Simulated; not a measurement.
# C₄H₈O₂+ (doublet): geometry and frequencies at several levels, part 2 of 3

Wanted for C₄H₈O₂+ (doublet): geometry and frequencies at several levels. Charge +1. Spin multiplicity 2.

Gaussian bases. The steps go on from the part before.

## (5) Relaxation, HF/6-31G*

File input.yaml:

```yaml
crystal:
  periodic: [false, false, false]
  atoms:
    - { symbol: C, position_ang: [-2.04791377, 0.32028654, 0.12048877] }
    - { symbol: C, position_ang: [-1.33727571, -0.87347853, -0.43648961] }
    - { symbol: O, position_ang: [0.05694498, -0.95237099, -0.00015357] }
    - { symbol: C, position_ang: [0.78648462, 0.13465795, 0.03890828] }
    - { symbol: C, position_ang: [2.24614437, -0.03221606, 0.32724828] }
    - { symbol: O, position_ang: [0.33272119, 1.29088967, -0.14434643] }
    - { symbol: H, position_ang: [-3.01576862, 0.53066947, -0.37789649] }
    - { symbol: H, position_ang: [-2.12664419, 0.35089097, 1.22603177] }
    - { symbol: H, position_ang: [-1.36787098, 1.23211154, -0.13885207] }
    - { symbol: H, position_ang: [-1.77828841, -1.82938452, -0.07137229] }
    - { symbol: H, position_ang: [-1.32725607, -0.90462695, -1.54583633] }
    - { symbol: H, position_ang: [2.66719918, -0.74281578, -0.41449345] }
    - { symbol: H, position_ang: [2.32757378, -0.47867892, 1.34354448] }
    - { symbol: H, position_ang: [2.77874964, 0.93527562, 0.29613865] }
magnetization:
  spin_polarized: true
  initial_magnetization: 1
total_charge: 1
basis:
  gaussian: { orbitals: "6-31G*" }
hamiltonian:
  xc: hf
relax:
  f_tol: 0.004
  max_steps: 150
```

Started as:

```sh
dft run input.yaml --threads 4 --pin off --max-ram 10240MiB --backend cpu --events-out ev --progress --plain --runs-dir out
```

What it wrote, shortened:

```text
Warning: RAYON_NUM_THREADS=4 ignored (pool sized by the plan → 4); use --threads N
[...]
Functional definition: HF
[...]
1204 factors; integrals over basis functions are off by at most 4.2e-4 eV
[...]
mean field -8314.05933573 eV, -305.5360451163 hartree, gradient 2.5e-5 eV, S^2 0.767329; 0 other end points of the search recorded, 0 dependent functions left out
[...]
reference -8314.05933573 eV, -305.5360451163 hartree; 24, 23 occupied and 82, 83 virtual orbitals, 1204 factors
[...]
Atom 9 at    -1.655506    -1.689047    -0.470919 Å, force    -0.000032    -0.000139    -0.000180 eV/Å
Atom 10 at    -1.232900    -0.362355    -1.559641 Å, force    -0.000046     0.000113     0.000044 eV/Å
Atom 11 at     2.687894    -1.054013     0.184031 Å, force     0.000047    -0.000788    -0.000248 eV/Å
Atom 12 at     2.179613     0.005825     1.497947 Å, force     0.000570    -0.000003     0.000694 eV/Å
Atom 13 at     2.977480     0.696815     0.067435 Å, force     0.000419     0.000292    -0.000114 eV/Å
Dipole moment:     0.298585    -0.089873    -0.000834 e Å
```

Run time: 2.1 min. Hardware: 4 threads of Intel Xeon at 2.50GHz (Skylake/Cascade Lake), shared host; peak memory 0.38 GiB.

Step by step:

| step | energy from step 1 (eV) | largest force component (eV/Å) |
| --- | --- | --- |
| 1 | 0.0000 | 3.3428 |
| 2 | -0.5208 | 2.1692 |
| 3 | -0.7357 | 0.5804 |
| 4 | -0.7797 | 0.4006 |
| 5 | -0.7957 | 0.2557 |
| 6 | -0.8208 | 0.2144 |
| 7 | -0.8287 | 0.2648 |
| 8 | -0.8393 | 0.4061 |
| 9 | -0.8446 | 0.2638 |
| 10 | -0.8485 | 0.1334 |
| 11 | -0.8518 | 0.1424 |
| 12 | -0.8529 | 0.1269 |
| 13 | -0.8528 | 0.1212 |
| 14 | -0.8535 | 0.0231 |
| 15 | -0.8536 | 0.0100 |
| 16 | -0.8536 | 0.0055 |
| 17 | -0.8536 | 0.0049 |
| 18 | -0.8536 | 0.0051 |
| 19 | -0.8536 | 0.0092 |
| 20 | -0.8536 | 0.0342 |
| 21 | -0.8536 | 0.0133 |
| 22 | -0.8537 | 0.0318 |
| 23 | -0.8537 | 0.0185 |
| 24 | -0.8537 | 0.0094 |
| 25 | -0.8538 | 0.0055 |
| 26 | -0.8538 | 0.0094 |
| 27 | -0.8538 | 0.0138 |
| 28 | -0.8538 | 0.0065 |
| 29 | -0.8538 | 0.0031 |
| 30 | -0.8538 | 0.0028 |
| 31 | -0.8538 | 0.0024 |

Step 1 is the start. Steps 13, 20 were tried and not accepted.

Before: Bond lengths: C1–C2 1.497 Å, C2–O3 1.463 Å, O3–C4 1.310 Å, C4–C5 1.497 Å, C4–O6 1.256 Å, C1–H7 1.109 Å, C1–H8 1.109 Å, C1–H9 1.167 Å, C2–H10 1.114 Å, C2–H11 1.110 Å, C5–H12 1.110 Å, C5–H13 1.113 Å, C5–H14 1.105 Å. Angles (14 of 22 angles, heavy atoms first): C1–C2–O3 112.6°, C2–O3–C4 119.7°, O3–C4–C5 117.1°, O3–C4–O6 124.0°, C5–C4–O6 118.9°, C1–C2–H10 112.0°, C1–C2–H11 113.5°, O3–C2–H10 103.5°, O3–C2–H11 106.7°, C2–C1–H7 113.5°, C2–C1–H8 115.3°, C2–C1–H9 105.3°, C4–C5–H12 108.2°, C4–C5–H13 107.0°.

After: Bond lengths: C1–C2 1.510 Å, C2–O3 1.507 Å, O3–C4 1.239 Å, C4–C5 1.492 Å, C4–O6 1.278 Å, C1–H7 1.084 Å, C1–H8 1.082 Å, C1–H9 1.083 Å, C2–H10 1.075 Å, C2–H11 1.079 Å, C5–H12 1.084 Å, C5–H13 1.084 Å, C5–H14 1.080 Å. Angles (14 of 22 angles, heavy atoms first): C1–C2–O3 109.5°, C2–O3–C4 124.8°, O3–C4–C5 121.7°, O3–C4–O6 121.0°, C5–C4–O6 117.3°, C1–C2–H10 113.5°, C1–C2–H11 114.4°, O3–C2–H10 101.4°, O3–C2–H11 106.6°, C2–C1–H7 107.8°, C2–C1–H8 111.0°, C2–C1–H9 112.2°, C4–C5–H12 107.8°, C4–C5–H13 107.8°.

## (6) Frequencies, HF/6-31G*

File input.yaml:

```yaml
crystal:
  periodic: [false, false, false]
  atoms:
    - { symbol: C, position_ang: [-2.20032345, 0.27086218, 0.29822507] }
    - { symbol: C, position_ang: [-1.34799687, -0.66091796, -0.52925863] }
    - { symbol: O, position_ang: [0.03843503, -0.72974092, 0.0578181] }
    - { symbol: C, position_ang: [0.95651428, 0.06111613, -0.2017318] }
    - { symbol: C, position_ang: [2.30456558, -0.06921222, 0.42391577] }
    - { symbol: O, position_ang: [0.78279114, 1.02474389, -1.02305481] }
    - { symbol: H, position_ang: [-3.20841794, 0.24031269, -0.09967852] }
    - { symbol: H, position_ang: [-2.23329827, -0.04940621, 1.33130359] }
    - { symbol: H, position_ang: [-1.85404918, 1.29622736, 0.24652947] }
    - { symbol: H, position_ang: [-1.65550637, -1.68904693, -0.47091877] }
    - { symbol: H, position_ang: [-1.23289978, -0.36235478, -1.55964116] }
    - { symbol: H, position_ang: [2.68789358, -1.05401322, 0.18403051] }
    - { symbol: H, position_ang: [2.17961253, 0.00582534, 1.49794658] }
    - { symbol: H, position_ang: [2.97747973, 0.69681467, 0.06743458] }
magnetization:
  spin_polarized: true
  initial_magnetization: 1
total_charge: 1
basis:
  gaussian: { orbitals: "6-31G*" }
hamiltonian:
  xc: hf
phonons: {}
```

Started as:

```sh
dft run input.yaml --threads 4 --pin off --max-ram 10240MiB --backend cpu --events-out ev --progress --plain --runs-dir out
```

What it wrote, shortened:

```text
Warning: RAYON_NUM_THREADS=4 ignored (pool sized by the plan → 4); use --threads N
[...]
[... 1 set-up line as earlier in the session ...]
[...]
1206 factors; integrals over basis functions are off by at most 4.0e-4 eV
[...]
mean field -8314.91315688 eV, -305.5674224648 hartree, gradient 3.1e-5 eV, S^2 0.759679; 1 other end points of the search recorded, 0 dependent functions left out
[...]
reference -8314.91315688 eV, -305.5674224648 hartree; 24, 23 occupied and 82, 83 virtual orbitals, 1206 factors
[...]
Atom 12 at     2.179613     0.005825     1.497947 Å, force     0.000570    -0.000002     0.000693 eV/Å
Atom 13 at     2.977480     0.696815     0.067435 Å, force     0.000419     0.000292    -0.000117 eV/Å
Dipole moment:     0.298585    -0.089875    -0.000834 e Å
Vibrations: 38.87 59.28 129.15 211.24 296.49 363.77 447.05 576.10 652.21 806.57 877.98 965.07 1039.78 1128.21 1164.41 1204.50 1301.61 1411.71 1486.49 1502.39 1547.58 1570.64 1588.45 1609.92 1621.70 1635.54 1645.08 1780.91 3228.47 3229.89 3301.28 3308.17 3315.33 3321.51 3350.64 3403.05 [...]
```

It took 3.2 min on 4 threads of Intel Xeon at 2.50GHz (Skylake/Cascade Lake), shared host; peak memory 0.38 GiB.

Harmonic frequencies (cm⁻¹; negative: imaginary): 39, 59, 129, 211, 296, 364, 447, 576, 652, 807, 878, 965, 1040, 1128, 1164, 1204, 1302, 1412, 1486, 1502, 1548, 1571, 1588, 1610, 1622, 1636, 1645, 1781, 3228, 3230, 3301, 3308, 3315, 3322, 3351, 3403.

## (7) Relaxation, LDA/def2-SVP

File input.yaml:

```yaml
crystal:
  periodic: [false, false, false]
  atoms:
    - { symbol: C, position_ang: [-2.04791377, 0.32028654, 0.12048877] }
    - { symbol: C, position_ang: [-1.33727571, -0.87347853, -0.43648961] }
    - { symbol: O, position_ang: [0.05694498, -0.95237099, -0.00015357] }
    - { symbol: C, position_ang: [0.78648462, 0.13465795, 0.03890828] }
    - { symbol: C, position_ang: [2.24614437, -0.03221606, 0.32724828] }
    - { symbol: O, position_ang: [0.33272119, 1.29088967, -0.14434643] }
    - { symbol: H, position_ang: [-3.01576862, 0.53066947, -0.37789649] }
    - { symbol: H, position_ang: [-2.12664419, 0.35089097, 1.22603177] }
    - { symbol: H, position_ang: [-1.36787098, 1.23211154, -0.13885207] }
    - { symbol: H, position_ang: [-1.77828841, -1.82938452, -0.07137229] }
    - { symbol: H, position_ang: [-1.32725607, -0.90462695, -1.54583633] }
    - { symbol: H, position_ang: [2.66719918, -0.74281578, -0.41449345] }
    - { symbol: H, position_ang: [2.32757378, -0.47867892, 1.34354448] }
    - { symbol: H, position_ang: [2.77874964, 0.93527562, 0.29613865] }
magnetization:
  spin_polarized: true
  initial_magnetization: 1
total_charge: 1
basis:
  gaussian: { orbitals: def2-SVP }
hamiltonian:
  xc: lda
relax:
  f_tol: 0.004
  max_steps: 150
```

Started as:

```sh
dft run input.yaml --threads 4 --pin off --max-ram 10240MiB --backend cpu --events-out ev --progress --plain --runs-dir out
```

What it wrote, shortened:

```text
Warning: RAYON_NUM_THREADS=4 ignored (pool sized by the plan → 4); use --threads N
[...]
Functional definition: SPW92
[...]
1382 factors; their error is unknown
[...]
mean field -8288.15691703 eV, -304.5841487864 hartree, gradient 2.9e-5 eV, S^2 0.752148; 2 other end points of the search recorded, 0 dependent functions left out
[...]
reference -8288.15695170 eV, -304.5841500604 hartree; 24, 23 occupied and 100, 101 virtual orbitals, 1382 factors
[...]
Atom 9 at    -1.821669    -1.845441     0.164406 Å, force     0.000463     0.000261    -0.000064 eV/Å
Atom 10 at    -1.361403    -1.105729    -1.398926 Å, force     0.000512     0.000283    -0.001231 eV/Å
Atom 11 at     2.720563    -0.007604    -0.621220 Å, force    -0.000362     0.000035     0.001532 eV/Å
Atom 12 at     2.366165    -0.981658     0.859786 Å, force     0.000342     0.000408     0.000573 eV/Å
Atom 13 at     2.510382     0.850956     0.927082 Å, force     0.000145    -0.001246     0.000311 eV/Å
Dipole moment:    -0.195667    -0.083819    -0.046507 e Å
```

It took 89 s on 4 threads of Intel Xeon at 2.50GHz (Skylake/Cascade Lake), shared host; peak memory 0.21 GiB.

Relaxation path:

```csv
step,E - E(step 1) (eV),largest force component (eV/Å)
1,0.0000,0.9048
2,-0.0438,0.4314
3,-0.0686,0.4117
4,-0.0881,0.5031
5,-0.1374,0.8768
6,-0.1273,1.4461
7,-0.1858,0.8614
8,-0.2247,0.3396
9,-0.2376,0.2344
10,-0.2437,0.1555
11,-0.2443,0.1132
12,-0.2455,0.0597
13,-0.2456,0.0506
14,-0.2460,0.0981
15,-0.2464,0.0200
16,-0.2470,0.0628
17,-0.2473,0.0912
18,-0.2470,0.1414
19,-0.2481,0.0450
20,-0.2489,0.0467
21,-0.2487,0.1525
22,-0.2480,0.1932
23,-0.2495,0.0165
24,-0.2503,0.0589
25,-0.2506,0.0981
26,-0.2511,0.0635
27,-0.2517,0.0301
28,-0.2496,0.2010
29,-0.2406,0.5385
30,-0.2520,0.0266
31,-0.2522,0.0147
32,-0.2523,0.0768
33,-0.2525,0.0262
34,-0.2526,0.0114
35,-0.2527,0.0141
36,-0.2512,0.1534
37,-0.2089,0.8932
38,-0.2527,0.0149
39,-0.2527,0.0079
40,-0.2528,0.0033
41,-0.2528,0.0142
42,-0.2528,0.0036
```

Step 1 is the start. Steps 6, 18, 21, 22, 28, 29, 36, 37 were tried and not accepted.

Before: Bond lengths: C1–C2 1.497 Å, C2–O3 1.463 Å, O3–C4 1.310 Å, C4–C5 1.497 Å, C4–O6 1.256 Å, C1–H7 1.109 Å, C1–H8 1.109 Å, C1–H9 1.167 Å, C2–H10 1.114 Å, C2–H11 1.110 Å, C5–H12 1.110 Å, C5–H13 1.113 Å, C5–H14 1.105 Å. Angles (14 of 22 angles, heavy atoms first): C1–C2–O3 112.6°, C2–O3–C4 119.7°, O3–C4–C5 117.1°, O3–C4–O6 124.0°, C5–C4–O6 118.9°, C1–C2–H10 112.0°, C1–C2–H11 113.5°, O3–C2–H10 103.5°, O3–C2–H11 106.7°, C2–C1–H7 113.5°, C2–C1–H8 115.3°, C2–C1–H9 105.3°, C4–C5–H12 108.2°, C4–C5–H13 107.0°.

After: Bond lengths: C1–C2 1.467 Å, C2–O3 1.444 Å, O3–C4 1.288 Å, C4–C5 1.458 Å, C4–O6 1.274 Å, C1–H7 1.106 Å, C1–H8 1.110 Å, O6–H9 1.052 Å, C2–H10 1.121 Å, C2–H11 1.116 Å, C5–H12 1.116 Å, C5–H13 1.107 Å, C5–H14 1.110 Å. Angles (14 of 20 angles, heavy atoms first): C1–C2–O3 114.3°, C2–O3–C4 120.6°, O3–C4–C5 118.0°, O3–C4–O6 122.0°, C5–C4–O6 120.0°, C1–C2–H10 111.0°, C1–C2–H11 113.5°, O3–C2–H10 104.0°, O3–C2–H11 107.1°, C2–C1–H7 118.1°, C2–C1–H8 119.9°, C4–C5–H12 108.3°, C4–C5–H13 110.8°, C4–C5–H14 110.3°.

## (8) Frequencies, LDA/def2-SVP

File input.yaml:

```yaml
crystal:
  periodic: [false, false, false]
  atoms:
    - { symbol: C, position_ang: [-2.11899901, 0.27456647, 0.09181943] }
    - { symbol: C, position_ang: [-1.37328861, -0.92733283, -0.29784188] }
    - { symbol: O, position_ang: [-0.00087989, -0.94604664, 0.14977745] }
    - { symbol: C, position_ang: [0.7367564, 0.10462444, 0.04563885] }
    - { symbol: C, position_ang: [2.15809599, -0.02523523, 0.34286506] }
    - { symbol: O, position_ang: [0.26399254, 1.22814529, -0.32529504] }
    - { symbol: H, position_ang: [-3.01716577, 0.5430595, -0.49594476] }
    - { symbol: H, position_ang: [-2.08073371, 0.63351005, 1.14109261] }
    - { symbol: H, position_ang: [-0.78701528, 1.1853946, -0.36032075] }
    - { symbol: H, position_ang: [-1.82166928, -1.84544096, 0.16440647] }
    - { symbol: H, position_ang: [-1.36140317, -1.10572852, -1.39892633] }
    - { symbol: H, position_ang: [2.7205628, -0.00760433, -0.62121971] }
    - { symbol: H, position_ang: [2.36616515, -0.98165803, 0.85978644] }
    - { symbol: H, position_ang: [2.51038186, 0.85095619, 0.92708214] }
magnetization:
  spin_polarized: true
  initial_magnetization: 1
total_charge: 1
basis:
  gaussian: { orbitals: def2-SVP }
hamiltonian:
  xc: lda
phonons: {}
```

Started as:

```sh
dft run input.yaml --threads 4 --pin off --max-ram 10240MiB --backend cpu --events-out ev --progress --plain --runs-dir out
```

What it wrote, shortened:

```text
Warning: RAYON_NUM_THREADS=4 ignored (pool sized by the plan → 4); use --threads N
[...]
[... 1 set-up line as earlier in the session ...]
[...]
1382 factors; their error is unknown
[...]
mean field -8288.40966820 eV, -304.5934372207 hartree, gradient 6.1e-5 eV, S^2 0.751736; 0 other end points of the search recorded, 0 dependent functions left out
[...]
reference -8288.40970290 eV, -304.5934384957 hartree; 24, 23 occupied and 100, 101 virtual orbitals, 1382 factors
[...]
Atom 12 at     2.366165    -0.981658     0.859786 Å, force     0.000362     0.000404     0.000552 eV/Å
Atom 13 at     2.510382     0.850956     0.927082 Å, force     0.000128    -0.001257     0.000301 eV/Å
Dipole moment:    -0.195665    -0.083817    -0.046508 e Å
Vibrations: 49.47 132.63 204.13 268.86 374.19 394.45 462.30 599.89 644.39 710.89 826.20 855.67 900.11 972.90 984.96 994.01 1055.97 1107.67 1175.27 1223.11 1287.00 1290.25 1324.05 1339.55 1349.27 1364.62 1540.04 1610.71 2441.25 2914.71 2966.30 3003.01 3037.48 3058.81 3126.96 3160.13 cm⁻¹, [...]
```

It took 2.1 min on 4 threads of Intel Xeon at 2.50GHz (Skylake/Cascade Lake), shared host; peak memory 0.19 GiB.

Harmonic frequencies (cm⁻¹; negative: imaginary): 49, 133, 204, 269, 374, 394, 462, 600, 644, 711, 826, 856, 900, 973, 985, 994, 1056, 1108, 1175, 1223, 1287, 1290, 1324, 1340, 1349, 1365, 1540, 1611, 2441, 2915, 2966, 3003, 3037, 3059, 3127, 3160.

(Continued in part 3 of 3.)
